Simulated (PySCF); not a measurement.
A run for PySCF: R-BP86/6-31G* on ClHO (SMILES OCl), a point of a bond scan (R = 1.702 Å).

```python
from pyscf import gto, scf, dft, mp
from pyscf.data.elements import chemcore

mol = gto.M(
    atom='''
    O    -1.01727942    0.43040476    0.00000000
    Cl    0.57069176   -0.18081125    0.00000000
    H    -1.56352451   -0.36944682    0.00000000
    ''',
    basis='6-31g*',
    cart=True,
    charge=0, spin=0, verbose=3, max_memory=1800)
mf = dft.RKS(mol, xc='b88,p86')
mf.conv_tol = 1e-8
mf.max_cycle = 100
mf.kernel()
if not mf.converged:
    mf = mf.newton().run(mf.mo_coeff, mf.mo_occ)
```

### Question
What total energy does the run end on?

### Answer
-535.9763 hartree.
